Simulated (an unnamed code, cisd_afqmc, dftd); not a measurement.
Reaction: CN (SMILES [C]#N, doublet) → CN- (parent SMILES [C]#N, singlet) (an electron is taken up)
Each species at its own B3LYP-D3(BJ)/def2-TZVP minimum (unnamed code).

Quantity: adiabatic electron affinity (0 K, harmonic B3LYP-D3(BJ) zero-point energies), positive where energy is released, in eV. UHF or UKS for unpaired electrons; spin-orbit terms are left out. Cores are frozen in correlated methods. Rows without X2C or -DK are non-relativistic. The Monte Carlo rows (phaseless AFQMC, CISD trial, step 0.005/hartree) carry one-sigma bars that omit the constraint's bias. Outlying blocks are dropped, and bars are widened where a walk drifts. Over all cases where full CI ran beside it in this data, AFQMC minus full CI had a median of +0.1 mEh and passed +0.4 mEh in a tenth of the cases. CBS(X,Y): correlation extrapolated as X^-3, Hartree-Fock from the larger set. A bracket is a step between two methods taken in the basis named. The functionals are non-relativistic, so their misses hold any scalar relativity. '+ core + X2C': CCSD(T) terms for core correlation (cc-pwCVTZ) and scalar relativity (cc-pVTZ-DK). def2-TZVPD holds few diffuse functions, which lowers the functionals' binding of the extra electron. The UHF reference of CN ([C]#N, doublet) is spin-contaminated (<S^2> up to 0.37 over the pure value in the sets run).

```
level                                                                                                                          program  adiabatic electron affinity (eV)  difference against the last row
----------------------------------------------------------------------------------------------------------------------  --------------  --------------------------------  -------------------------------
PBE-D4/def2-TZVPD                                                                                                      unnamed + dftd4                              3.72                            -0.15
r2SCAN-D4/def2-TZVPD                                                                                                   unnamed + dftd4                              3.75                            -0.12
B3LYP-D4/def2-TZVPD                                                                                                    unnamed + dftd4                              4.02                             0.15
PBE0/def2-TZVPD                                                                                                                unnamed                              3.86                            -0.01
CAM-B3LYP-D4/def2-TZVPD                                                                                                unnamed + dftd4                              4.14                             0.27
CAM-B3LYP/def2-TZVPD                                                                                                           unnamed                              4.13                             0.26
MP2/aug-cc-pVDZ                                                                                                                unnamed                              4.58                             0.71
MP2/CBS(aug-cc-pVTZ,aug-cc-pVQZ)                                                                                               unnamed                              4.90                             1.03
CCSD/CBS(aug-cc-pVTZ,aug-cc-pVQZ)                                                                                              unnamed                              3.91                             0.04
CCSD(T)/aug-cc-pVTZ                                                                                                            unnamed                              3.87                             0.00
CCSD(T)/CBS(aug-cc-pVTZ,aug-cc-pVQZ) + core + X2C                                                                              unnamed                              3.94                             0.07
CCSDT(Q)/aug-cc-pVDZ                                                                                                           unnamed                              3.66                            -0.21
CCSDT(Q)/aug-cc-pVTZ                                                                                                           unnamed                              3.78                            -0.09
CCSDTQ/aug-cc-pVDZ                                                                                                             unnamed                              3.67                            -0.20
AFQMC/CISD/aug-cc-pVDZ                                                                                                      cisd_afqmc                       3.72 ± 0.02                            -0.15
CCSD(T)/CBS(aug-cc-pVTZ,aug-cc-pVQZ) + [CCSDT(Q) - CCSD(T)]/aug-cc-pVTZ + core + X2C                                           unnamed                              3.86                            -0.01
CCSD(T)/CBS(aug-cc-pVTZ,aug-cc-pVQZ) + [CCSDT(Q) - CCSD(T)]/aug-cc-pVTZ + [CCSDTQ - CCSDT(Q)]/aug-cc-pVDZ + core + X2C         unnamed                              3.87                             0.00
```
